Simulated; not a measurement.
HgO (Pnma, No. 62) was calculated with r²SCAN (PAW).

Run with plane-wave cutoff 560 eV, 6×6×10 k mesh (along the axes of the cell as run), Fermi–Dirac smearing 0.01 eV, scalar-relativistic PAW data made under PBE.

Cell (relaxed at this level):

Space group Pnma (No. 62); a = 6.6456 Å, b = 5.6243 Å, c = 3.5850 Å, α = β = γ = 90.00°

| atom | site | symmetry | x | y | z |
|---|---|---|---|---|---|
| Hg | 4c | .m. | 0.3850 | 0.2500 | 0.2531 |
| O | 4c | .m. | 0.1366 | 0.2500 | 0.9243 |

Problem. What does this level give for the band gap and Γ–Γ gap?

Solution. 
- band gap: 1.62 eV (on the SCF k mesh)
- Γ–Γ gap: 2.33 eV

Note: the cell has widely spaced layers and the level no dispersion term, so their spacing and the moduli can rest on weak binding.

Spin–orbit coupling is not included.

Computed values are for the static lattice.

The program is a code for electronic structure.
